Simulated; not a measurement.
**A relaxation, step by step**

C$_{2}$H$_{5}$FO, singlet, PBE0-D4/def2-TZVP. Settings:

```yaml
hamiltonian: {xc: pbe0, dispersion: d4}
relax: {f_tol: 0.005, max_steps: 200}
```

Start, a step off a saddle point along its unstable mode:

```
atom    x (Å)    y (Å)    z (Å)
  H1  -0.5395   0.5533   0.6887
  C2   0.4418   0.5428   0.5171
  C3   0.5429  -0.7345  -0.2176
  H4   1.2760  -1.5086   0.0615
  O5  -0.3126  -1.0106  -1.0377
  H6  -1.1975  -0.2528  -0.7730
  F7  -1.9387   0.3735  -0.3597
  H8   0.5354   1.3955  -0.1933
  H9   1.1921   0.6414   1.3141
```

| step | energy less the last (meV) | largest force component (eV/Å) |
| --- | --- | --- |
| 1 | 1108.6 | 5.217 |
| 2 | 552.8 | 1.790 |
| 3 | 352.7 | 1.879 |
| 4 | 133.7 | 1.278 |
| 5 | 53.6 | 0.684 |
| 6 (rejected trial) | 72.2 | 0.814 |
| 7 | 32.1 | 0.361 |
| 8 | 20.7 | 0.173 |
| 9 | 13.7 | 0.234 |
| 10 | 4.1 | 0.127 |
| 11 | 1.1 | 0.031 |
| 12 | 0.4 | 0.066 |
| 13 | 0.2 | 0.028 |
| 14 | 0.0 | 0.005 |
| 15 | 0.0 | 0.004 |
| 16 (rejected trial) | 0.0 | 0.014 |
| 17 | 0.0 | 0.002 |

Step 5, positions (Å) and forces (eV/Å):

```csv
atom,x,y,z,Fx,Fy,Fz
H1,-0.479,0.781,0.876,0.258,-0.057,-0.062
C2,0.545,0.542,0.555,-0.326,0.538,0.426
C3,0.585,-0.731,-0.172,0.170,-0.684,-0.646
H4,1.499,-1.348,-0.079,0.036,0.087,0.092
O5,-0.283,-1.146,-0.909,0.003,0.050,0.161
H6,-1.618,-0.273,-0.860,0.185,-0.206,-0.075
F7,-2.345,0.299,-0.676,-0.344,0.275,0.055
H8,0.853,1.345,-0.126,0.046,-0.057,-0.029
H9,1.242,0.530,1.392,-0.028,0.052,0.077
```

Step 9, positions (Å) and forces (eV/Å):

```tsv
atom	x	y	z	Fx	Fy	Fz
H1	-0.458	0.889	0.676	0.119	0.042	0.075
C2	0.578	0.565	0.550	-0.163	-0.072	0.036
C3	0.617	-0.722	-0.194	0.213	0.228	-0.234
H4	1.587	-1.257	-0.237	-0.040	0.029	0.108
O5	-0.323	-1.188	-0.792	-0.153	-0.154	-0.032
H6	-1.737	-0.328	-0.790	-0.029	-0.006	0.005
F7	-2.478	0.255	-0.709	0.041	-0.011	0.007
H8	1.123	1.333	-0.011	0.037	-0.097	-0.046
H9	1.090	0.453	1.507	-0.026	0.041	0.082
```

Step 12, positions (Å) and forces (eV/Å):

```csv
atom,x,y,z,Fx,Fy,Fz
H1,-0.426,1.015,0.524,0.041,-0.019,-0.001
C2,0.574,0.581,0.522,0.040,0.045,0.025
C3,0.619,-0.695,-0.238,-0.039,0.021,-0.004
H4,1.598,-1.210,-0.270,0.003,-0.007,0.000
O5,-0.320,-1.193,-0.813,0.008,-0.011,-0.006
H6,-1.758,-0.376,-0.741,0.003,0.003,0.014
F7,-2.498,0.198,-0.604,0.009,-0.007,-0.007
H8,1.292,1.280,0.074,-0.046,-0.044,0.044
H9,0.919,0.399,1.547,-0.019,0.019,-0.066
```

Last step (17):

```
atom    x (Å)    y (Å)    z (Å)
  H1  -0.4207   1.0273   0.5043
  C2   0.5737   0.5839   0.5170
  C3   0.6176  -0.6916  -0.2430
  H4   1.5972  -1.2058  -0.2764
  O5  -0.3214  -1.1947  -0.8143
  H6  -1.7543  -0.3812  -0.7298
  F7  -2.4948   0.1926  -0.5935
  H8   1.3071   1.2755   0.0896
  H9   0.8955   0.3939   1.5461
```

The run took about 25 s on 4 CPU threads of a Oxide Virtual Turin-like (shared host).
